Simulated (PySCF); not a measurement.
An unknown is described by computed data only.

Formula: C3H3F3.

* 13C NMR: chemical shifts (computed TMS as zero) by class: 173.9 (1 C), 117.6 (1 C), 103.0 (1 C) ppm [GIAO PBE0/pcSseg-1]
* 1H NMR: chemical shifts (computed TMS as zero) by class: 6.35 (1 H), 5.50 (1 H), 5.44 (1 H) ppm [GIAO PBE0/pcSseg-1]
* Polarisability: 39.7 au [CAM-B3LYP/def2-SVPD]
* XPS: C1s 291.2, C1s 293.7, C1s 296.3, F1s 693.6 (×2), F1s 693.7 eV [ΔSCF SCAN, pcX-2 on the ionised atom, pcseg-1 elsewhere, spin-free X2C]
* Rotational structure: rotational constants A, B, C: 5.376, 2.588, 2.469 GHz [GFN2-xTB]
* NMR, other nuclei: isotropic shieldings of nuclei other than C and H, by class: 275 (1 F), 295 (2 F) ppm [GIAO PBE0/pcSseg-1]

Electronic properties: PySCF, gas phase, density fitting. Levels stand in brackets. Geometry: GFN2-xTB, one conformer, isolated molecule. NMR values are class means; diastereotopic atoms form classes of their own.

Question: Propose a structure and show how it fits.

Answer: Numbering: `[CH2:1]=[C:2]([F:3])[CH:4]([F:5])[F:6]`. Its formula, C3H3F3, gives 1 degree of unsaturation: 0 rings and 1 π bond in the structure found. 3 carbons fall into 3 classes; from least to most shielded: vinylic C–F carbon [C2] (173.9 ppm), CHF2 carbon [C4] (117.6 ppm), terminal =CH2 carbon [C1] (103.0 ppm). Hydrogen classes from least to most shielded: 1 H on a CHF2 carbon, C4 (6.35 ppm), 1 H on a terminal =CH2 carbon, C1 (5.50 ppm), 1 H on a terminal =CH2 carbon, C1 (5.44 ppm). The other shieldings belong to: 275 ppm, vinyl fluorine [F3]; 295 ppm, fluorine of a CF2 group [F5/F6]. The core levels belong to: C1s 291.2 eV, terminal =CH2 carbon [C1]; C1s 293.7 eV, vinylic C–F carbon [C2]; C1s 296.3 eV, CHF2 carbon [C4]; F1s 693.6 eV, fluorine of a CF2 group [F5/F6]; F1s 693.7 eV, vinyl fluorine [F3]. One atom of each topological class was ionised and stands for its class. By its constants the optimised geometry is an asymmetric top. Structure: `C=C(F)C(F)F`. Computed isomers that give other values at the same levels: `C=CC(F)(F)F` (13C chemical shifts (computed TMS as zero) by class: 135.8 (1 C), 131.8 (1 C), 131.0 (1 C) ppm); `F/C=C/C(F)F` (13C chemical shifts (computed TMS as zero) by class: 165.4 (1 C), 118.2 (1 C), 113.9 (1 C) ppm); `F/C=C\C(F)F` (13C chemical shifts (computed TMS as zero) by class: 163.2 (1 C), 115.2 (1 C), 115.2 (1 C) ppm). The assignments are read from this structure; whether some other isomer fits the data as well wasn't checked.

The values belong to the conformer `[CH2:1]=[C:2]([F:3])[CH:4]([F:5])[F:6]`: C1–C2–C4–F5 53°.

Cost: 6 timed runs behind this (inputs of 9 atoms) took 7.9 to 60 s of wall time each (median 24 s), on one thread of Arm Neoverse N1 or Intel Xeon at 2.5 GHz (where recorded). For example: PBE0/pcSseg-1 NMR shielding (4 runs), 7.9 to 45 s each; TDDFT CAM-B3LYP/def2-SVPD, 34 s. This isn't a like-for-like benchmark. Some hosts were shared with other jobs, which can slow a run.
